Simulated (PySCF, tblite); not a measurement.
Isomers of C4H9PS, one GFN2-xTB conformer each. Single-point energies are computed at PBE0/pcSseg-1 (PySCF, gas phase, no added dispersion term), electronic only.

```
             SMILES  GFN2-xTB relative energy (kcal/mol)
C[C@@H]1CC[P@@H]1=S                                  0.0
           C1CSCCP1                                 11.7
       C=CP(C)(C)=S                                 13.2
CC[C@@H]1C[P@@H]1=S                                 18.4
```

Conformers: `[CH3:1][C@@H:2]1[CH2:3][CH2:4][P@@H:5]1=[S:6]` with C1–C2–C3–C4 -95°, C2–C3–C4–P5 -18°, C3–C4–P5–S6 140°, C1–C2–P5–C4 100°; `[CH2:1]1[CH2:2][S:3][CH2:4][CH2:5][PH:6]1` with P6–C1–C2–S3 -67°, C1–C2–S3–C4 65°, C2–S3–C4–C5 -65°, S3–C4–C5–P6 67°; `[CH2:1]=[CH:2][P:3]([CH3:4])([CH3:5])=[S:6]` with C1–C2–P3–C4 126°; `[CH3:1][CH2:2][C@@H:3]1[CH2:4][P@@H:5]1=[S:6]` with C1–C2–C3–C4 161°.

Question: What does PBE0/pcSseg-1 give for the same structures?

Answer: 
| SMILES | PBE0/pcSseg-1 E (Eh) | PBE0/pcSseg-1 (kcal/mol) | GFN2-xTB (kcal/mol) | point group |
| --- | --- | --- | --- | --- |
| C=CP(C)(C)=S | -896.88397 | 0.0 | 13.2 | Cs |
| C[C@@H]1CC[P@@H]1=S | -896.87723 | 4.2 | 0.0 | C1 |
| C1CSCCP1 | -896.87201 | 7.5 | 11.7 | Cs |
| CC[C@@H]1C[P@@H]1=S | -896.85526 | 18.0 | 18.4 | C1 |

GFN2-xTB puts C[C@@H]1CC[P@@H]1=S lowest instead; measured from each level's own lowest isomer, the values differ by up to 13.2 kcal/mol (C=CP(C)(C)=S: 13.2 against 0.0). As drawn, the lowest has a C=C bond outside aromatic rings, which the highest lacks; the highest has a three-membered ring, which the lowest lacks.

Question: Which frontier levels, dipoles and rotational constants go with these structures?

Answer: 
```json
{"SMILES": "C=CP(C)(C)=S", "HOMO (eV, PBE0/pcSseg-1)": "-6.40", "LUMO (eV)": "-0.68", "dipole (D)": "4.52", "A, B, C (MHz)": "2346, 2166, 1629"}
{"SMILES": "C[C@@H]1CC[P@@H]1=S", "HOMO (eV, PBE0/pcSseg-1)": "-6.62", "LUMO (eV)": "0.46", "dipole (D)": "4.42", "A, B, C (MHz)": "3878, 1790, 1417"}
{"SMILES": "C1CSCCP1", "HOMO (eV, PBE0/pcSseg-1)": "-6.39", "LUMO (eV)": "0.91", "dipole (D)": "0.83", "A, B, C (MHz)": "3610, 2055, 1442"}
{"SMILES": "CC[C@@H]1C[P@@H]1=S", "HOMO (eV, PBE0/pcSseg-1)": "-6.40", "LUMO (eV)": "0.11", "dipole (D)": "4.19", "A, B, C (MHz)": "3218, 1708, 1281"}
```

Question: What happens when harmonic zero-point energies from GFN2-xTB frequencies are added?

Answer: 
```tsv
SMILES	ZPE (kcal/mol)	electronic (kcal/mol)	with ZPE (kcal/mol)
C=CP(C)(C)=S	73.2	0.0	0.0
C[C@@H]1CC[P@@H]1=S	75.5	4.2	6.6
C1CSCCP1	75.4	7.5	9.8
CC[C@@H]1C[P@@H]1=S	74.9	18.0	19.7
```

The zero-point energies span 2.3 kcal/mol. The order is unchanged.

Question: As an exercise, what shares would exp(−E/RT) give at 2000 K from these electronic energies alone (no entropy, no degeneracies)?

Answer: RT = 3.974 kcal/mol: C=CP(C)(C)=S 66.4 %, C[C@@H]1CC[P@@H]1=S 22.9 %, C1CSCCP1 10.0 %, CC[C@@H]1C[P@@H]1=S 0.7 %.

Wall time of the runs with 15 atoms in the input, where recorded: PBE0/pcSseg-1 NMR shielding in PySCF (4 runs), 19 to 61 s each. They ran on one thread of Arm Neoverse N1 or Arm Neoverse V1 (where recorded). Some hosts were shared, so the times are rough.
